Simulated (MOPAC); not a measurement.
**C6H12 (2,3-dimethyl-1-butene) at PM6-D3H4X**

What is the vertical ionisation energy of C6H12 (2,3-dimethyl-1-butene) at PM6-D3H4X? 

Program for the calculation: MOPAC 23.2.5.

4 further runs of the same task are left out: 1 that didn't finish, 3 set aside as unsound or not needed.

## (1) The structure to begin with

C6H12 has 18 atoms, charge 0, and is taken as a singlet. As SMILES, `C=C(C)C(C)C`. Geometry: optimised at PM6-D3H4X. This is one conformer, not always the lowest.

Some bond lengths: C1–C2 1.338 Å, C2–C3 1.500 Å, C2–C4 1.523 Å, C4–C5 1.538 Å, C4–C6 1.537 Å, C1–H7 1.085 Å, C1–H8 1.086 Å, C3–H9 1.116 Å, C3–H10 1.113 Å, C3–H11 1.114 Å, C4–H12 1.124 Å, C5–H13 1.112 Å, C5–H14 1.113 Å, C5–H15 1.111 Å, C6–H16 1.112 Å, C6–H17 1.111 Å. Some angles: C1–C2–C3 121.5°, C1–C2–C4 120.8°, C3–C2–C4 117.7°, C2–C4–C5 110.3°, C2–C4–C6 111.7°, C5–C4–C6 111.7°, C2–C1–H7 122.9°, C2–C1–H8 122.5°, C2–C3–H9 109.1°, C2–C3–H10 110.8°.

## (2) Vibrational wavenumbers at PM6-D3H4X

The input, run.mop:

```
PM6-D3H4X THERMO(298,398,100) FORCE AUX(PRECISION=9) THREADS=1
frequencies of C6H12

C -0.821301 1 -1.809481 1 0.844777 1
C -0.094247 1 -0.726532 1 0.548887 1
C 1.200744 1 -0.436077 1 1.247763 1
C -0.561441 1 0.259761 1 -0.512761 1
C 0.304292 1 0.133471 1 -1.777480 1
C -0.582584 1 1.700664 1 0.020529 1
H -1.764231 1 -2.037335 1 0.358085 1
H -0.512289 1 -2.532223 1 1.593804 1
H 1.019837 1 0.315116 1 2.052464 1
H 1.952282 1 -0.030605 1 0.534196 1
H 1.617664 1 -1.359690 1 1.710588 1
H -1.615541 1 -0.005988 1 -0.796717 1
H -0.166768 1 0.696372 1 -2.612416 1
H 0.391633 1 -0.938581 1 -2.063302 1
H 1.321987 1 0.543267 1 -1.603068 1
H -1.165959 1 1.739765 1 0.966927 1
H 0.448807 1 2.065279 1 0.215478 1
H -1.059789 1 2.369501 1 -0.728749 1
```

On the command line:

```bash
$ mopac run.mop
```

run.out:

```text
MOPAC v23.2.5
PM6-D3H4X CALCULATION RESULTS
[...]
           Empirical Formula: C6 H12  =    18 atoms
      MOLECULAR POINT GROUP   :   C1
[...]
 DIPOLE           X         Y         Z       TOTAL
 POINT-CHG.     0.851    -0.066    -0.023     0.854
 HYBRID         0.097     0.095     0.010     0.136
 SUM            0.948     0.029    -0.014     0.949
          GRADIENT NORM =   0.10412
[...]
          ZERO POINT ENERGY      95.759 KCAL/MOL
[...]
 FREQUENCY            42.07         C  2 -- C  3          +9.0% (885.8%)      0.0%
[...]
 FREQUENCY            91.63         C  3 -- H  9         +33.3% (640.9%)      0.0%
[...]
 FREQUENCY          2832.64         C  1 -- H  7         +48.7% ( 68.0%)     96.8%
[...]
 FREQUENCY          2853.38         C  3 -- H 10         +31.2% ( 52.5%)     97.9%
[...]
 FREQUENCY          2854.74         C  6 -- H 17         +17.4% ( 39.2%)     98.1%
[...]
 FREQUENCY          2857.05         C  6 -- H 17         +16.1% ( 37.7%)     97.9%
[...]
   TEMP. (K)   PARTITION FUNCTION   H.O.F.    ENTHALPY  HEAT CAPACITY ENTROPY
                                   KCAL/MOL   CAL/MOLE    CAL/K/MOL  CAL/K/MOL
 298.00  VIB.     0.1838D+03                  3414.8128    23.0796    21.8196
         ROT.     0.1657D+06                   888.2803     2.9808    26.8624
         INT.     0.3044D+08                  4303.0931    26.0604    48.6820
         TRA.     0.7464D+27                  1480.4672     4.9680    39.2018
         TOT.                        2.523    5783.5602    31.0285    87.8838
 298.00  VIB.     0.1838D+03                  3414.8128    23.0796    21.8196
         ROT.     0.1657D+06                   888.2803     2.9808    26.8624
[...]
           FORCE CONSTANT IN CARTESIAN COORDINATES (Millidynes/A)
    ATOM   CHEMICAL       X               Y               Z
   NUMBER   SYMBOL  FORCE CONSTANT  FORCE CONSTANT  FORCE CONSTANT
      1       C       13.232795        6.710280        2.000385
      2       C       14.086081        8.403064        2.896119
      3       C        6.739729        7.124548        5.988983
      4       C        7.423654        7.251426        7.289893
      5       C        6.465411        6.323867        6.718280
      6       C        6.609828        6.345973        6.610047
      7       H        1.888949        3.193071        0.338385
      8       H        1.865041        3.215555        0.342369
      9       H        0.946891        0.832124        3.686992
     10       H        2.935100        0.760337        1.848043
[...]
 * JOB ENDED NORMALLY *
[...]
```

Run time: 0.22 s. Hardware: 1 thread of Intel Xeon 6975P-C (Granite Rapids), shared host.

## (3) The doublet cation: a single-point energy at PM6-D3H4X

The input, mol.mop:

```
DISP CHARGE=1 DOUBLET 1SCF PM6-D3H4X AUX(PRECISION=9) THREADS=1
PM6-D3H4X energy

C     -0.821301 +1    -1.809481 +1     0.844777 +1
C     -0.094247 +1    -0.726532 +1     0.548887 +1
C      1.200744 +1    -0.436077 +1     1.247763 +1
C     -0.561441 +1     0.259761 +1    -0.512761 +1
C      0.304292 +1     0.133471 +1    -1.777480 +1
C     -0.582584 +1     1.700664 +1     0.020529 +1
H     -1.764231 +1    -2.037335 +1     0.358085 +1
H     -0.512289 +1    -2.532223 +1     1.593804 +1
H      1.019837 +1     0.315116 +1     2.052464 +1
H      1.952282 +1    -0.030605 +1     0.534196 +1
H      1.617664 +1    -1.359690 +1     1.710588 +1
H     -1.615541 +1    -0.005988 +1    -0.796717 +1
H     -0.166768 +1     0.696372 +1    -2.612416 +1
H      0.391633 +1    -0.938581 +1    -2.063302 +1
H      1.321987 +1     0.543267 +1    -1.603068 +1
H     -1.165959 +1     1.739765 +1     0.966927 +1
H      0.448807 +1     2.065279 +1     0.215478 +1
H     -1.059789 +1     2.369501 +1    -0.728749 +1
```

On the command line:

```bash
$ mopac mol.mop
```

mol.out:

```text
MOPAC v23.2.5
PM6-D3H4X CALCULATION RESULTS
[...]
           Empirical Formula: C6 H12  =    18 atoms
      MOLECULAR POINT GROUP   :   C1
[...]
     SCF FIELD WAS ACHIEVED
[...]
                              SUM =        212.42380 KCAL/MOL = FINAL HEAT OF FORMATION
          TOTAL ENERGY            =       -889.18132 EV
          ELECTRONIC ENERGY       =      -4219.46036 EV
          CORE-CORE REPULSION     =       3330.27903 EV
          COSMO AREA              =        144.41 SQUARE ANGSTROMS
          COSMO VOLUME            =        140.77 CUBIC ANGSTROMS
          IONIZATION POTENTIAL    =         16.410783 EV
          ALPHA SOMO LUMO (EV)    =        -16.414 -6.101
          BETA  SOMO LUMO (EV)    =        -16.411 -8.584
          NO. OF ALPHA ELECTRONS  =         18
          NO. OF BETA  ELECTRONS  =         17
          MOLECULAR WEIGHT        =         84.1608         POINT GROUP:  C1
[...]
                             CARTESIAN COORDINATES
   1    C       -0.821301000    -1.809481000     0.844777000
   2    C       -0.094247000    -0.726532000     0.548887000
   3    C        1.200744000    -0.436077000     1.247763000
   4    C       -0.561441000     0.259761000    -0.512761000
   5    C        0.304292000     0.133471000    -1.777480000
   6    C       -0.582584000     1.700664000     0.020529000
   7    H       -1.764231000    -2.037335000     0.358085000
   8    H       -0.512289000    -2.532223000     1.593804000
   9    H        1.019837000     0.315116000     2.052464000
  10    H        1.952282000    -0.030605000     0.534196000
  11    H        1.617664000    -1.359690000     1.710588000
  12    H       -1.615541000    -0.005988000    -0.796717000
  13    H       -0.166768000     0.696372000    -2.612416000
[...]
              NET ATOMIC CHARGES AND DIPOLE CONTRIBUTIONS
  ATOM NO.   TYPE          CHARGE      No. of ELECS.   s-Pop       p-Pop
    1          C          -0.157511        4.1575     1.17681     2.98070
    2          C           0.396946        3.6031     1.16659     2.43646
    3          C          -0.565607        4.5656     1.10857     3.45704
    4          C          -0.139958        4.1400     1.10198     3.03798
    5          C          -0.449721        4.4497     1.09750     3.35222
    6          C          -0.457958        4.4580     1.09707     3.36089
    7          H           0.212438        0.7876     0.78756
    8          H           0.211070        0.7889     0.78893
    9          H           0.250115        0.7499     0.74989
   10          H           0.236843        0.7632     0.76316
   11          H           0.216004        0.7840     0.78400
   12          H           0.169379        0.8306     0.83062
[...]
 DIPOLE           X         Y         Z       TOTAL
 POINT-CHG.    -0.263    -2.451     1.866     3.091
 HYBRID        -0.034    -0.310     0.242     0.395
 SUM           -0.297    -2.761     2.108     3.486
[...]
                    (S**2)  =    0.752832
[...]
 * JOB ENDED NORMALLY *
[...]
```

It took 0.04 s on 1 thread of Intel Xeon 6975P-C (Granite Rapids), shared host.

## (4) Outcome

Level: PM6-D3H4X.

```
                                          quantity           value
               run 2, PM6-D3H4X: heat of formation    2.5 kcal/mol
      run 2, PM6-D3H4X: lowest harmonic wavenumber         42 cm⁻¹
     run 2, PM6-D3H4X: highest harmonic wavenumber       2857 cm⁻¹
               run 2, PM6-D3H4X: zero-point energy    400.7 kJ/mol
                      doublet cation: total energy    -32.67681 Eh
        doublet cation: HOMO energy (over α and β)       -16.41 eV
        doublet cation: LUMO energy (over α and β)        -8.58 eV
                 doublet cation: dispersion energy    -8.87 kJ/mol
                 doublet cation: heat of formation  212.4 kcal/mol
                              doublet cation: ⟨S²⟩           0.753
vertical ionisation energy (to the doublet cation)        9.102 eV
```

What this shows: Removing an electron at fixed nuclei costs 9.10 eV (878 kJ/mol). All 48 modes (run 2, PM6-D3H4X) are real, so the shape is a minimum at this level.
